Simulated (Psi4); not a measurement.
# PBE/def2-SVP (density fitting with def2-universal-jkfit, sweep point 3) run of B2H5F (diborane mono F)

What is the vertical ionisation energy of B2H5F (diborane mono F) at PBE/def2-SVP (density fitting with def2-universal-jkfit, sweep point 3)? 

The calculation is run with Psi4 1.11.

### 1 The molecule

The species is B2H5F (8 atoms), meant as a singlet with charge 0. The shape is that of a GFN2-xTB optimisation.

Bond lengths: B1–F2 1.338 Å, B1–B5 1.826 Å, B1–H3 1.176 Å, H4–B5 1.301 Å, B5–H6 1.171 Å, B5–H7 1.171 Å, B5–H8 1.304 Å. Some angles: F2–B1–B5 119.3°, F2–B1–H3 116.1°, H3–B1–B5 124.6°, B1–B5–H4 48.0°, B1–B5–H6 121.4°, B1–B5–H7 119.5°, B1–B5–H8 47.8°, H4–B5–H6 110.9°, H4–B5–H7 109.0°, H4–B5–H8 95.7°.

### 2 A single-point energy at PBE/def2-SVP (density fitting with def2-universal-jkfit, sweep point 3)

Contents of b2fh5.py:

```python
import psi4

psi4.set_memory(1600000000)
psi4.set_num_threads(1)
psi4.core.set_output_file('run.log', False)

molecule = psi4.geometry("""
0 1
B     -0.132740     0.873720    -0.200550
F     -0.261260     1.211590    -1.488750
H     -0.202250     1.754750     0.574700
H      0.963800     0.091750    -0.022450
B      0.136330    -0.877150     0.242810
H      0.194480    -1.712330    -0.575730
H      0.248600    -1.176790     1.369710
H     -0.946950    -0.165540     0.100260
symmetry c1
""")

psi4.set_options({
    'puream': True,
    'scf_type': 'df',
    'dft_radial_points': 99,
    'dft_spherical_points': 590,
    'df_basis_scf': 'def2-universal-jkfit',
})

result, w = psi4.energy('pbe/def2-SVP', molecule=molecule, return_wfn=True)
print(f'total energy {result:.8f} hartree = {result * 27.211386:.5f} eV')
```

Launch:

```sh
$ python b2fh5.py
```

run.log:

```text
[...]
  Running in c1 symmetry.
[...]
  Nuclear repulsion =   63.204315823451680
[...]
  Multiplicity = 1
[...]
  Nalpha       = 12
  Nbeta        = 12
[...]
    Number of basis functions: 67
[...]
   @DF-RKS iter   1:  -152.10181225589241   -3.16213e-01   7.06246e-03 DIIS/ADIIS
[...]
   @DF-RKS iter   8:  -152.26080118149400   -2.52606e-08   5.74101e-07 DIIS
[...]
    Orbital Energies [Eh]
    ---------------------
    Doubly Occupied:
       1A    -24.268229     2A     -6.598072     3A     -6.529552
       4A     -1.087665     5A     -0.603453     6A     -0.472050
       7A     -0.426587     8A     -0.415345     9A     -0.381801
      10A     -0.341761    11A     -0.315260    12A     -0.303396
[...]
  @DF-RKS Final Energy:  -152.26080118149400
   => Energetics <=
    Nuclear Repulsion Energy =             63.2043158234516795
    One-Electron Energy =                -332.9869000651331135
    Two-Electron Energy =                 137.7576813408992678
    DFT Exchange-Correlation Energy =     -20.2358982807118508
    Empirical Dispersion Energy =           0.0000000000000000
    VV10 Nonlocal Energy =                  0.0000000000000000
    Total Energy =                       -152.2608011814940028
[...]
 Multipole Moments:
 ------------------------------------------------------------------------------------
     Multipole            Electronic (a.u.)      Nuclear  (a.u.)        Total (a.u.)
 ------------------------------------------------------------------------------------
 L = 1.  Multiply by 2.5417464519 to convert [e a0] to [Debye]
 Dipole X            :         -0.6547674            0.6706130            0.0158456
 Dipole Y            :          3.1377215           -3.1401879           -0.0024664
 Dipole Z            :         -3.5260998            3.7714057            0.2453059
 Magnitude           :                                                    0.2458295
[...]
```

Standard output:

```text
total energy -152.26080118 hartree = -4143.22743 eV
```

Run time: 13 s. Hardware: 1 thread of Intel Xeon Platinum 8259CL at 2.50GHz (Skylake/Cascade Lake), shared host; peak memory 1 GiB.

### 3 The doublet cation at the same level

Contents of calc.py:

```python
import psi4

psi4.set_memory('1600 MB')
psi4.set_num_threads(1)
psi4.set_output_file('output.dat', False)

m = psi4.geometry("""
1 2
B     -0.132740     0.873720    -0.200550
F     -0.261260     1.211590    -1.488750
H     -0.202250     1.754750     0.574700
H      0.963800     0.091750    -0.022450
B      0.136330    -0.877150     0.242810
H      0.194480    -1.712330    -0.575730
H      0.248600    -1.176790     1.369710
H     -0.946950    -0.165540     0.100260
symmetry c1
""")

psi4.set_options({
    'basis': 'def2-SVP',
    'reference': 'uks',
    'puream': True,
    'scf_type': 'df',
    'dft_radial_points': 99,
    'dft_spherical_points': 590,
    'df_basis_scf': 'def2-universal-jkfit',
    'maxiter': 150,
})

e = psi4.energy('pbe')
print(f'pbe energy: {e:.10f} Eh')
```

Launch:

```sh
$ python calc.py
```

output.dat:

```text
[...]
  Running in c1 symmetry.
[...]
  Nuclear repulsion =   63.204315823451680
[...]
  Multiplicity = 2
[...]
  Nalpha       = 12
  Nbeta        = 11
[...]
    Number of basis functions: 67
[...]
   @DF-UKS iter   1:  -151.61917486688193    1.66425e-01   7.61880e-03 DIIS/ADIIS
[...]
   @DF-UKS iter  21:  -151.82473886415923   -6.35080e-08   1.11604e-07 DIIS
[...]
   @S^2 Observed:                7.524111190E-01
[...]
    Orbital Energies [Eh]
    ---------------------
    Alpha Occupied:
       1A    -24.556336     2A     -6.883157     3A     -6.820203
       4A     -1.365871     5A     -0.877857     6A     -0.748491
       7A     -0.702655     8A     -0.689016     9A     -0.671167
      10A     -0.605379    11A     -0.605271    12A     -0.591744
    Alpha Virtual:
      13A     -0.320453    14A     -0.208941    15A     -0.178685
      16A     -0.154846    17A     -0.098286    18A     -0.081222
      19A     -0.071701    20A     -0.038471    21A     -0.015410
      22A      0.001555    23A      0.019296    24A      0.054338
      25A      0.072015    26A      0.131452    27A      0.142085
[...]
  @DF-UKS Final Energy:  -151.82473886415923
   => Energetics <=
    Nuclear Repulsion Energy =             63.2043158234516795
    One-Electron Energy =                -326.3432121262542296
    Two-Electron Energy =                 131.1840515476091014
    DFT Exchange-Correlation Energy =     -19.8698941089657737
    Empirical Dispersion Energy =           0.0000000000000000
    VV10 Nonlocal Energy =                  0.0000000000000000
    Total Energy =                       -151.8247388641592295
[...]
 Multipole Moments:
 ------------------------------------------------------------------------------------
     Multipole            Electronic (a.u.)      Nuclear  (a.u.)        Total (a.u.)
 ------------------------------------------------------------------------------------
 L = 1.  Multiply by 2.5417464519 to convert [e a0] to [Debye]
 Dipole X            :         -0.4830770            0.6706130            0.1875360
 Dipole Y            :          2.3376687           -3.1401879           -0.8025192
 Dipole Z            :         -2.5480526            3.7714057            1.2233532
 Magnitude           :                                                    1.4750592
[...]
```

The script printed:

```text
pbe energy: -151.8247388642 Eh
```

Run time: 38 s. Hardware: 1 thread of Intel Xeon Platinum 8259CL at 2.50GHz (Skylake/Cascade Lake), shared host; peak memory 1 GiB.

### 4 Outcome

At PBE/def2-SVP (density fitting with def2-universal-jkfit, sweep point 3):

| quantity | value |
| --- | --- |
| singlet B2H5F: total energy | -152.26080 Eh |
| singlet B2H5F: dipole moment | 0.62 D |
| singlet B2H5F: HOMO energy | -8.26 eV |
| singlet B2H5F: LUMO energy | -1.65 eV |
| singlet B2H5F: HOMO–LUMO gap | 6.61 eV |
| doublet cation: total energy | -151.82474 Eh |
| doublet cation: HOMO energy (highest over α and β) | -15.58 eV |
| doublet cation: LUMO energy (lowest over α and β) | -15.45 eV |
| doublet cation: ⟨S²⟩ | 0.752 |
| vertical ionisation energy (to the doublet cation) | 11.866 eV |

What this shows: The vertical ionisation energy comes to 11.87 eV (1145 kJ/mol). The negative HOMO energy of the first species, 8.26 eV, lies 3.61 eV below that difference.
